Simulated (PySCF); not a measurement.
Run times of cluster calculations

Single jobs in PySCF with density fitting, those on clusters of several parts including the runs of the parts alone, on shared hosts, each launched as `OMP_NUM_THREADS=1 python cluster_run.py task.json out`; times are rough.

```
system (of a reaction: its main species)  parts or species                                                                                              job  basis functions  threads × CPU  wall time  peak memory (GiB)
                            2 × C3H8OSi2                 2                                       NMR shieldings, PBE0/pcSseg-1, charges and field gradients              312   1 × AMD EPYC    6.4 min                1.8
                     C4H4BrF and CH6BNSi                 2                     interaction energy with counterpoise and decomposition, PBE0-D3(BJ)/def2-SVP              212   1 × AMD EPYC    2.9 min                0.7
                                 C2H6GeO                 1                          EPR g and hyperfine tensors, B3LYP/def2-TZVP-core on Ge, pcH-1 on C H O              218   1 × AMD EPYC      5 min                0.7
           bromine and hydrogen fluoride                 2                                    vibrations by differences of gradients, PBE0-D3(BJ)/def2-SVPD              113   1 × AMD EPYC    5.5 min               0.55
                     C4H4BrF and CH6BNSi                 2  excited states, KT2/pcseg-1 in IEF-PCM tetrahydrofuran, 10 singlets, 2 triplets, polarisability              207   1 × AMD EPYC      2 min               0.95
```

```json
{"system (of a reaction: its main species)": "bromine and hydrogen fluoride", "parts or species": "2", "job": "interaction energy with counterpoise and decomposition, PBE0-D3(BJ)/def2-TZVPD, grids of densities and orbitals", "basis functions": "163", "threads × CPU": "1 × AMD EPYC"}
{"system (of a reaction: its main species)": "CBF3N(-) and 2 × sulfur dioxide", "parts or species": "3", "job": "NMR shieldings, mPW1PW91/pcSseg-0 in IEF-PCM acetonitrile, charges and field gradients", "basis functions": "116", "threads × CPU": "1 × AMD EPYC"}
{"system (of a reaction: its main species)": "C5H5B and carbon monoxide", "parts or species": "2", "job": "NMR shieldings, PBE0/pcSseg-1, charges and field gradients", "basis functions": "161", "threads × CPU": "1 × AMD EPYC"}
```

Question: Estimate wall time and peak memory of the jobs in the second table.

Answer: bromine and hydrogen fluoride, interaction energy with counterpoise and decomposition: 41 s, 0.56 GiB; CBF3N(-) and 2 × sulfur dioxide, NMR shieldings: 40 s, 0.94 GiB; C5H5B and carbon monoxide, NMR shieldings: 60 s, 0.86 GiB.
